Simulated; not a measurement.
System: CHO, net charge 0, doublet state. It need not be the lowest isomer of its formula. 
Geometry from a B3LYP-D3(BJ)/def2-TZVP optimisation:
```xyz
3

C     -0.0184    -0.0146    -0.5854
O      0.1390     0.0411     0.5745
H     -1.0012    -0.2411    -1.0837
```
Charge 0, spin multiplicity 2.

Basis-set convergence of Hartree-Fock and MP2 correlation energies (hartree) with the program. Valence correlation only, unless marked. Open shells are spin-unrestricted. No spin-orbit coupling. No relativistic terms.

```
basis        functions       E(HF)  E(corr, MP2)
-----------  ---------  ----------  ------------
def2-SVPD           51  -113.16717      -0.30572
def2-TZVPPD         94  -113.29885      -0.36704
def2-QZVPPD        162  -113.30364      -0.39317
```

Extrapolating the two largest sets (X = 3 and 4) as X^-3: E(corr) = (64·(-0.39317) - 27·(-0.36704))/37 = -0.4122 Eh, an estimate of the basis-set limit. The largest set recovers 95.4 % of it, the smallest 74.2 %.
